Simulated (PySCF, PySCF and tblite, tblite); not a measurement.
# 1-phenylethanol (C8H10O): conformers and averaged spectra

Aim: find the conformers of 1-phenylethanol (C8H10O) (`C[C@H](O)c1ccccc1`), weigh them, and average their properties.

Computed with tblite 0.8.0 (tight binding) and PySCF 2.14.0 (DFT, with response routines of our own); each step states its level. Atoms count from 0 throughout.

## (1) The molecule as given

19 atoms, charge 0, multiplicity 1; geometry from: MMFF94s geometry.

Bonds of the start (Å): C0–C1 1.52, C0–H10 1.09, C0–H11 1.09, C0–H9 1.11, C1–C3 1.52, C1–H12 1.08, C1–O2 1.42, C3–C4 1.39, C3–C8 1.42, C4–C5 1.39, C4–H14 1.10, C5–C6 1.39, C5–H15 1.09, C6–C7 1.39, C6–H16 1.09, C7–C8 1.40, C7–H17 1.09, C8–H18 1.09, O2–H13 0.97.

## (2) GFN2-xTB relaxation, conformer 1

Job settings and geometry (Å):

```
{"job": {"xc": "GFN2-xTB", "basis": "xTB", "kind": "relax"}, "charge": 0, "multiplicity": 1}
C     -2.425500     0.062200     0.678400
C     -1.561100     0.053000    -0.574600
O     -1.857700    -1.117800    -1.328200
C     -0.080000     0.082700    -0.246000
C      0.696500     1.195100    -0.554400
C      2.056400     1.225700    -0.266000
C      2.664600     0.139900     0.358600
C      1.910600    -0.979100     0.695300
C      0.546200    -1.018200     0.394700
H     -3.496600     0.070900     0.400700
H     -2.285900    -0.833400     1.289100
H     -2.236600     0.941100     1.301600
H     -1.818100     0.912900    -1.179700
H     -1.073900    -1.326200    -1.863200
H      0.243100     2.067300    -1.047000
H      2.651400     2.102400    -0.506100
H      3.726400     0.164800     0.598200
H      2.371400    -1.839600     1.180100
H     -0.041000    -1.894200     0.661000
```

On the command line:

```sh
$ OMP_NUM_THREADS=1 python ens_run.py task.json out
```

The driver reads the study from task.json and runs its stages one after another.

What it wrote:

```text
step      E/eV     max force
  0    -714.85379    0.974
  1    -714.89895    0.411
  2    -714.91260    0.232
  3    -714.92223    0.234
  4    -714.92727    0.138
  5    -714.92980    0.117
  6    -714.93214    0.090
  7    -714.93434    0.128
  8    -714.93607    0.109
  9    -714.93715    0.078
 10    -714.93792    0.091
 11    -714.93866    0.091
 12    -714.93942    0.077
 13    -714.94015    0.062
 14    -714.94081    0.068
 15    -714.94150    0.070
 16    -714.94239    0.088
 17    -714.94345    0.075
 18    -714.94444    0.074
 19    -714.94524    0.088
 20    -714.94592    0.077
 21    -714.94661    0.065
 22    -714.94733    0.058
 23    -714.94792    0.048
 24    -714.94832    0.046
 25    -714.94863    0.049
 26    -714.94884    0.066
 27    -714.94913    0.062
 28    -714.94940    0.058
 29    -714.94988    0.055
 30    -714.95015    0.059
 31    -714.95062    0.055
 32    -714.95091    0.047
 33    -714.95122    0.041
 34    -714.95154    0.040
 35    -714.95192    0.051
 36    -714.95229    0.062
 37    -714.95266    0.059
 38    -714.95307    0.048
 39    -714.95341    0.045
 40    -714.95362    0.038
 41    -714.95362    0.038
 42    -714.95369    0.028
 43    -714.95380    0.034
 44    -714.95388    0.030
 45    -714.95396    0.025
 46    -714.95405    0.028
 47    -714.95415    0.030
 48    -714.95429    0.030
 49    -714.95444    0.030
 50    -714.95459    0.027
 51    -714.95472    0.025
 52    -714.95484    0.030
 53    -714.95498    0.035
 54    -714.95513    0.034
 55    -714.95528    0.028
 56    -714.95541    0.031
 57    -714.95554    0.028
 58    -714.95569    0.028
 59    -714.95584    0.033
 60    -714.95597    0.032
 61    -714.95609    0.029
 62    -714.95624    0.029
 63    -714.95642    0.037
 64    -714.95662    0.043
 65    -714.95681    0.033
 66    -714.95698    0.030
 67    -714.95717    0.030
 68    -714.95735    0.037
 69    -714.95754    0.038
 70    -714.95774    0.036
 71    -714.95796    0.035
 72    -714.95822    0.042
 73    -714.95848    0.039
 74    -714.95872    0.036
 75    -714.95893    0.033
 76    -714.95915    0.038
 77    -714.95935    0.038
 78    -714.95954    0.032
 79    -714.95978    0.042
 80    -714.96013    0.050
 81    -714.96055    0.047
 82    -714.96094    0.058
 83    -714.96120    0.037
 84    -714.96141    0.035
 85    -714.96158    0.033
 86    -714.96181    0.042
 87    -714.96200    0.043
 88    -714.96218    0.037
 89    -714.96234    0.029
 90    -714.96249    0.029
 91    -714.96262    0.030
 92    -714.96274    0.028
 93    -714.96285    0.024
 94    -714.96295    0.022
 95    -714.96302    0.022
 96    -714.96306    0.016
 97    -714.96310    0.016
 98    -714.96314    0.015
 99    -714.96317    0.010
100    -714.96319    0.009
101    -714.96320    0.009
102    -714.96321    0.009
103    -714.96322    0.009
104    -714.96323    0.007
105    -714.96323    0.005
106    -714.96324    0.004
```

Relaxing gained 0.109 eV and moved the atoms by 0.25 Å on average (rms).

GFN2-xTB relaxation, conformer 2:

Job settings and geometry (Å):

```
{"job": {"xc": "GFN2-xTB", "basis": "xTB", "kind": "relax"}, "charge": 0, "multiplicity": 1}
C     -2.197000     0.066100     0.966200
C     -1.532800     0.191700    -0.402500
O     -2.010200    -0.844700    -1.247600
C     -0.024300     0.097400    -0.278300
C      0.633300    -1.151000    -0.274800
C      2.016400    -1.223200    -0.143400
C      2.769400    -0.054900     0.016500
C      2.136200     1.184800     0.044900
C      0.747600     1.251000    -0.100100
H     -3.297200     0.147300     0.865000
H     -2.009100    -0.908200     1.424100
H     -1.870000     0.846000     1.657800
H     -1.797200     1.144500    -0.850100
H     -2.969700    -0.694700    -1.356400
H      0.059100    -2.057700    -0.407500
H      2.513700    -2.188600    -0.146400
H      3.849400    -0.112500     0.132200
H      2.711100     2.083400     0.166800
H      0.261400     2.232700    -0.073900
```

What it wrote:

```text
step      E/eV     max force
  0    -714.85867    0.949
  1    -714.90083    0.325
  2    -714.91040    0.220
  3    -714.91968    0.222
  4    -714.92380    0.154
  5    -714.92688    0.137
  6    -714.92968    0.125
  7    -714.93288    0.153
  8    -714.93550    0.134
  9    -714.93716    0.098
 10    -714.93814    0.078
 11    -714.93879    0.058
 12    -714.93923    0.052
 13    -714.93954    0.046
 14    -714.93980    0.036
 15    -714.93980    0.036
 16    -714.93992    0.028
 17    -714.94018    0.038
 18    -714.94030    0.038
 19    -714.94052    0.039
 20    -714.94074    0.040
 21    -714.94104    0.042
 22    -714.94133    0.045
 23    -714.94158    0.037
 24    -714.94176    0.030
 25    -714.94191    0.030
 26    -714.94204    0.028
 27    -714.94217    0.033
 28    -714.94232    0.031
 29    -714.94248    0.027
 30    -714.94262    0.027
 31    -714.94272    0.021
 32    -714.94277    0.015
 33    -714.94281    0.014
 34    -714.94284    0.015
 35    -714.94288    0.016
 36    -714.94292    0.017
 37    -714.94298    0.018
 38    -714.94304    0.020
 39    -714.94310    0.017
 40    -714.94314    0.018
 41    -714.94318    0.018
 42    -714.94322    0.017
 43    -714.94327    0.020
 44    -714.94330    0.014
 45    -714.94332    0.009
 46    -714.94333    0.008
 47    -714.94335    0.010
 48    -714.94336    0.009
 49    -714.94336    0.005
 50    -714.94337    0.007
 51    -714.94337    0.008
 52    -714.94338    0.007
 53    -714.94339    0.007
 54    -714.94339    0.006
 55    -714.94340    0.006
 56    -714.94340    0.006
 57    -714.94340    0.005
 58    -714.94341    0.007
 59    -714.94341    0.006
 60    -714.94341    0.007
 61    -714.94342    0.007
 62    -714.94342    0.006
 63    -714.94343    0.006
 64    -714.94344    0.006
 65    -714.94344    0.006
 66    -714.94344    0.005
 67    -714.94345    0.004
 68    -714.94345    0.004
```

Gain 0.085 eV; displacement 0.06 Å root mean square.

## (3) GFN2-xTB relaxation, conformer 3

Job settings and geometry (Å):

```
{"job": {"xc": "GFN2-xTB", "basis": "xTB", "kind": "relax"}, "charge": 0, "multiplicity": 1}
C     -2.386700     0.723800     0.266900
C     -1.494300    -0.426500    -0.152800
O     -1.753500    -1.540300     0.723200
C      0.002000    -0.158600    -0.126100
C      0.560200     1.085900     0.181100
C      1.941900     1.277100     0.154100
C      2.797800     0.222700    -0.157000
C      2.270100    -1.027100    -0.441200
C      0.885400    -1.224300    -0.427700
H     -3.451100     0.419900     0.231500
H     -2.204700     1.032600     1.300000
H     -2.272300     1.590000    -0.387100
H     -1.761600    -0.731400    -1.153500
H     -2.705700    -1.736600     0.640000
H     -0.068800     1.947600     0.425200
H      2.358900     2.256500     0.401400
H      3.874200     0.372300    -0.159400
H      2.920300    -1.869200    -0.681900
H      0.478100    -2.205300    -0.644100
```

What it wrote:

```text
step      E/eV     max force
  0    -714.76579    1.095
  1    -714.81499    0.380
  2    -714.82759    0.239
  3    -714.83719    0.228
  4    -714.84282    0.152
  5    -714.84568    0.128
  6    -714.84898    0.117
  7    -714.85247    0.180
  8    -714.85568    0.166
  9    -714.85779    0.114
 10    -714.85906    0.095
 11    -714.85982    0.053
 12    -714.86029    0.058
 13    -714.86061    0.050
 14    -714.86086    0.039
 15    -714.86086    0.039
 16    -714.86097    0.034
 17    -714.86119    0.033
 18    -714.86129    0.034
 19    -714.86143    0.031
 20    -714.86154    0.027
 21    -714.86168    0.022
 22    -714.86179    0.025
 23    -714.86187    0.018
 24    -714.86192    0.018
 25    -714.86197    0.017
 26    -714.86203    0.019
 27    -714.86210    0.022
 28    -714.86217    0.022
 29    -714.86226    0.024
 30    -714.86234    0.022
 31    -714.86239    0.015
 32    -714.86242    0.013
 33    -714.86245    0.013
 34    -714.86248    0.015
 35    -714.86250    0.013
 36    -714.86254    0.015
 37    -714.86257    0.014
 38    -714.86259    0.013
 39    -714.86261    0.013
 40    -714.86263    0.010
 41    -714.86265    0.013
 42    -714.86266    0.011
 43    -714.86268    0.012
 44    -714.86269    0.006
 45    -714.86269    0.004
 46    -714.86269    0.005
 47    -714.86270    0.004
 48    -714.86270    0.006
 49    -714.86270    0.005
 50    -714.86271    0.007
 51    -714.86271    0.007
 52    -714.86272    0.005
 53    -714.86272    0.005
 54    -714.86272    0.004
```

Gain 0.097 eV; displacement 0.05 Å root mean square.

## (4) DFT optimisation, start 1: PBE0-D3(BJ)/def2-SVP

Job settings and geometry (Å):

```
{"job": {"kind": "geom", "xc": "PBE0", "basis": "def2-SVP", "d3": "d3bj", "grid": 1, "maxiter": 40}, "charge": 0, "multiplicity": 1}
C     -2.362150     0.233661     0.643948
C     -1.529419    -0.050786    -0.606773
O     -1.913948    -1.325128    -1.085584
C     -0.056669     0.021485    -0.269372
C      0.649527     1.205761    -0.431987
C      1.988318     1.274283    -0.090341
C      2.634800     0.158299     0.414006
C      1.937169    -1.026359     0.576031
C      0.597585    -1.093488     0.237688
H     -3.418619     0.158650     0.401945
H     -2.126741    -0.500127     1.410064
H     -2.144215     1.229189     1.020306
H     -1.759961     0.712842    -1.369959
H     -1.146832    -1.754635    -1.478626
H      0.146482     2.077220    -0.827321
H      2.529602     2.200178    -0.220056
H      3.680144     0.212650     0.680218
H      2.436593    -1.899708     0.969700
H      0.046209    -2.014232     0.364229
```

What it wrote:

```text
step      E/eV     max force
  0    -10486.67007   0.7530
  1    -10486.71401   1.4617
  2    -10486.65171   1.0953
  3    -10486.74513   0.4419
  4    -10486.75393   0.3596
  5    -10486.75878   0.3019
  6    -10486.76397   0.1775
  7    -10486.76601   0.1805
  8    -10486.76632   0.1432
  9    -10486.76618   0.1633
 10    -10486.76673   0.0178
```

Wall time 2.8 min (1 thread of Arm Neoverse V1, shared host); peak memory 0.74 GiB.

The energy fell by 0.097 eV, and the atoms moved 0.09 Å (root mean square).

## (5) DFT optimisation, start 2: PBE0-D3(BJ)/def2-SVP

Job settings and geometry (Å):

```
{"job": {"kind": "geom", "xc": "PBE0", "basis": "def2-SVP", "d3": "d3bj", "grid": 1, "maxiter": 40}, "charge": 0, "multiplicity": 1}
C     -2.170463     0.067028     0.968003
C     -1.525203     0.197986    -0.417671
O     -1.971201    -0.820667    -1.290335
C     -0.023846     0.107276    -0.284879
C      0.608268    -1.127850    -0.294076
C      1.979836    -1.212053    -0.134760
C      2.731034    -0.063397     0.044905
C      2.105201     1.171561     0.057621
C      0.734566     1.256567    -0.108850
H     -3.252994     0.167193     0.897633
H     -1.932964    -0.906863     1.390095
H     -1.789794     0.839220     1.630883
H     -1.787647     1.183899    -0.839237
H     -2.934264    -0.821451    -1.293740
H      0.017056    -2.017626    -0.444066
H      2.464001    -2.177714    -0.148821
H      3.801902    -0.128732     0.171031
H      2.686801     2.071816     0.193839
H      0.249905     2.223058    -0.105036
```

What it wrote:

```text
step      E/eV     max force
  0    -10486.64520   0.7592
  1    -10486.69552   0.1476
  2    -10486.69733   0.1722
  3    -10486.69900   0.0706
  4    -10486.69960   0.1506
  5    -10486.70103   0.0901
  6    -10486.70170   0.0852
  7    -10486.70211   0.0476
  8    -10486.70216   0.0126
```

Run time: 2.3 min. Hardware: 1 thread of Arm Neoverse V1, shared host; peak memory 0.71 GiB.

Relaxing gained 0.057 eV and moved the atoms by 0.20 Å on average (rms).

## (6) DFT optimisation, start 3: PBE0-D3(BJ)/def2-SVP

Job settings and geometry (Å):

```
{"job": {"kind": "geom", "xc": "PBE0", "basis": "def2-SVP", "d3": "d3bj", "grid": 1, "maxiter": 40}, "charge": 0, "multiplicity": 1}
C     -2.366000     0.732402     0.271478
C     -1.487148    -0.439173    -0.161202
O     -1.697254    -1.566212     0.675457
C      0.001728    -0.155674    -0.138608
C      0.542853     1.084959     0.164453
C      1.915999     1.269479     0.163862
C      2.764446     0.218388    -0.132127
C      2.232004    -1.024777    -0.430078
C      0.862279    -1.207058    -0.436350
H     -3.414623     0.438158     0.230963
H     -2.128937     1.023306     1.292292
H     -2.226346     1.581219    -0.392063
H     -1.757871    -0.710831    -1.200026
H     -2.643945    -1.735532     0.731366
H     -0.094264     1.921682     0.403686
H      2.322324     2.242514     0.400321
H      3.834558     0.366075    -0.129103
H      2.886031    -1.853265    -0.660254
H      0.444363    -2.176411    -0.661530
```

What it wrote:

```text
step      E/eV     max force
  0    -10486.56935   0.8135
  1    -10486.61609   0.3946
  2    -10486.61750   0.6904
  3    -10486.63026   0.3612
  4    -10486.63206   0.0971
  5    -10486.63774   0.1442
  6    -10486.63897   0.4941
  7    -10486.64335   0.2147
  8    -10486.64307   0.2423
  9    -10486.64929   0.1878
 10    -10486.64597   0.4045
 11    -10486.65261   0.0846
 12    -10486.65525   0.1476
 13    -10486.65850   0.1625
 14    -10486.66136   0.4464
 15    -10486.66662   0.3402
 16    -10486.66999   0.2810
 17    -10486.67149   0.3294
 18    -10486.64398   1.2853
 19    -10486.68375   0.2292
 20    -10486.68585   0.3388
 21    -10486.68972   0.4456
 22    -10486.68915   0.2599
 23    -10486.69485   0.1403
 24    -10486.69603   0.3362
 25    -10486.69744   0.1260
 26    -10486.69774   0.1745
 27    -10486.69930   0.0906
 28    -10486.70028   0.1436
 29    -10486.70120   0.0631
 30    -10486.70138   0.0902
 31    -10486.70175   0.0338
 32    -10486.70184   0.0639
 33    -10486.70201   0.0394
 34    -10486.70202   0.0410
 35    -10486.70213   0.0377
 36    -10486.70218   0.0411
 37    -10486.70226   0.0331
 38    -10486.70232   0.0428
 39    -10486.70237   0.0161
```

Run time: 10 min. Hardware: 1 thread of Arm Neoverse V1, shared host; peak memory 0.69 GiB.

Relaxing gained 0.133 eV and moved the atoms by 0.87 Å on average (rms).

## (7) Shieldings, conformer 1: wB97X-D/pcSseg-1 in chloroform

Job settings and geometry (Å):

```
{"job": {"xc": "wB97X-D", "basis": "pcSseg-1", "solvent": "chloroform", "kind": "nmr", "pop": true}, "charge": 0, "multiplicity": 1}
C     -2.379047     0.249436     0.635709
C     -1.526256    -0.095539    -0.572784
O     -1.904147    -1.387158    -0.983936
C     -0.047686    -0.005986    -0.251862
C      0.651451     1.192689    -0.420536
C      2.000004     1.282983    -0.081305
C      2.668462     0.169776     0.427711
C      1.980179    -1.031471     0.593599
C      0.630380    -1.118182     0.257189
H     -3.444977     0.169194     0.377119
H     -2.164890    -0.450645     1.456657
H     -2.169841     1.270359     0.984629
H     -1.742334     0.644502    -1.371048
H     -1.339706    -1.635294    -1.724265
H      0.132282     2.065952    -0.827789
H      2.534556     2.226057    -0.220707
H      3.726993     0.237802     0.690331
H      2.499055    -1.908515     0.988926
H      0.083397    -2.056204     0.380479
```

What it wrote:

```text
coarse grid: 15976 points
cycle   1  E = -385.7726363563  dE =  1.701e+00  |g| = 6.374e-01  |ddm| = 4.049e+00
cycle   2  E = -385.7796288035  dE = -6.992e-03  |g| = 6.718e-01  |ddm| = 1.202e+00
cycle   3  E = -385.8540820392  dE = -7.445e-02  |g| = 5.412e-02  |ddm| = 6.039e-01
cycle   4  E = -385.8546847137  dE = -6.027e-04  |g| = 2.394e-02  |ddm| = 8.057e-02
cycle   5  E = -385.8548263714  dE = -1.417e-04  |g| = 4.862e-03  |ddm| = 3.178e-02
cycle   6  E = -385.8548323436  dE = -5.972e-06  |g| = 1.646e-03  |ddm| = 6.482e-03
final grid: 154592 points
cycle   7  E = -385.9221846140  dE = -2.134e-04  |g| = 4.032e-03  |ddm| = 6.329e-02
cycle   8  E = -385.9221880199  dE = -3.406e-06  |g| = 2.748e-03  |ddm| = 1.023e-02
cycle   9  E = -385.9221897072  dE = -1.687e-06  |g| = 8.063e-04  |ddm| = 2.934e-03
cycle  10  E = -385.9221898947  dE = -1.875e-07  |g| = 1.913e-04  |ddm| = 1.478e-03
cycle  11  E = -385.9221899055  dE = -1.077e-08  |g| = 5.350e-05  |ddm| = 2.665e-04
cycle  12  E = -385.9221899067  dE = -1.204e-09  |g| = 1.670e-05  |ddm| = 1.310e-04
cycle  13  E = -385.9221899068  dE = -8.481e-11  |g| = 6.913e-06  |ddm| = 3.258e-05
converged SCF energy = -385.9221899068

GIAO shielding tensors (ppm)
atom      isotropic    diamagn.    paramagn.     s11        s22        s33       span
  0 C      155.771     247.050     -91.280    138.282    148.307    180.723     42.442
  1 C      112.387     240.540    -128.153     91.772    102.875    142.515     50.743
  2 O      277.588     392.149    -114.561    227.840    268.617    336.308    108.469
  3 C       28.078     263.650    -235.571    -64.514    -15.619    164.368    228.882
  4 C       52.131     252.377    -200.247    -53.895     41.302    168.984    222.879
  5 C       49.508     254.712    -205.205    -62.899     35.118    176.304    239.203
  6 C       50.374     254.909    -204.535    -60.978     35.789    176.311    237.290
  7 C       48.517     254.556    -206.039    -64.922     33.694    176.779    241.701
  8 C       53.605     251.729    -198.124    -57.318     35.119    183.015    240.333
  9 H       29.650      27.734       1.916     25.897     26.604     36.450     10.553
 10 H       30.158      30.028       0.130     26.406     29.741     34.326      7.919
 11 H       30.216      29.726       0.490     25.627     29.400     35.620      9.993
 12 H       26.568      31.186      -4.617     22.503     26.043     31.159      8.656
 13 H       30.191      33.141      -2.950     22.293     26.896     41.384     19.091
 14 H       23.966      33.035      -9.070     20.266     23.065     28.566      8.300
 15 H       23.788      29.807      -6.020     20.344     24.442     26.578      6.234
 16 H       23.835      29.085      -5.251     20.501     24.701     26.302      5.800
 17 H       23.658      29.969      -6.312     20.146     24.138     26.689      6.543
 18 H       23.379      33.116      -9.737     19.187     21.564     29.385     10.199
```

It took 44 s on 1 thread of Arm Neoverse V1, shared host; peak memory 1.1 GiB.

In short: HOMO -8.87 eV, LUMO 1.43 eV; dipole 1.63 D.

## (8) Single-point energy, conformer 1: PBE0/def2-SVPD in chloroform

The job, as its differences from that of step 7:

```diff
@@ -1,2 +1,2 @@
-{"job": {"xc": "wB97X-D", "basis": "pcSseg-1", "solvent": "chloroform", "kind": "nmr", "pop": true}, "charge": 0, "multiplicity": 1}
+{"job": {"xc": "PBE0", "basis": "def2-SVPD", "solvent": "chloroform", "kind": "sp"}, "charge": 0, "multiplicity": 1}
 C     -2.379047     0.249436     0.635709
```

What it wrote:

```text
coarse grid: 15976 points
cycle   1  E = -385.2451212451  dE =  1.248e+00  |g| = 6.212e-01  |ddm| = 1.835e+01
cycle   2  E = -385.1870549143  dE =  5.807e-02  |g| = 8.473e-01  |ddm| = 4.209e+00
cycle   3  E = -385.3273354485  dE = -1.403e-01  |g| = 8.825e-02  |ddm| = 1.672e+00
cycle   4  E = -385.3287978979  dE = -1.462e-03  |g| = 3.366e-02  |ddm| = 3.695e-01
cycle   5  E = -385.3290721974  dE = -2.743e-04  |g| = 7.678e-03  |ddm| = 1.489e-01
cycle   6  E = -385.3290837272  dE = -1.153e-05  |g| = 4.006e-03  |ddm| = 3.535e-02
cycle   7  E = -385.3290881531  dE = -4.426e-06  |g| = 3.225e-04  |ddm| = 1.170e-02
final grid: 154592 points
cycle   8  E = -385.3925483087  dE = -5.687e-05  |g| = 8.774e-03  |ddm| = 6.413e-01
cycle   9  E = -385.3925405201  dE =  7.789e-06  |g| = 1.096e-02  |ddm| = 1.010e-01
cycle  10  E = -385.3925670030  dE = -2.648e-05  |g| = 1.284e-03  |ddm| = 3.553e-02
cycle  11  E = -385.3925673364  dE = -3.333e-07  |g| = 2.156e-04  |ddm| = 3.766e-03
cycle  12  E = -385.3925673453  dE = -8.918e-09  |g| = 7.468e-05  |ddm| = 1.262e-03
cycle  13  E = -385.3925673464  dE = -1.077e-09  |g| = 4.136e-05  |ddm| = 3.560e-04
cycle  14  E = -385.3925673468  dE = -4.786e-10  |g| = 4.237e-06  |ddm| = 1.594e-04
converged SCF energy = -385.3925673468
```

Run time: 25 s. Hardware: 1 thread of Arm Neoverse V1, shared host; peak memory 0.92 GiB.

This run: HOMO -7.10 eV, LUMO -0.34 eV; dipole 1.66 D.

(Continued in part 2 of 2.)
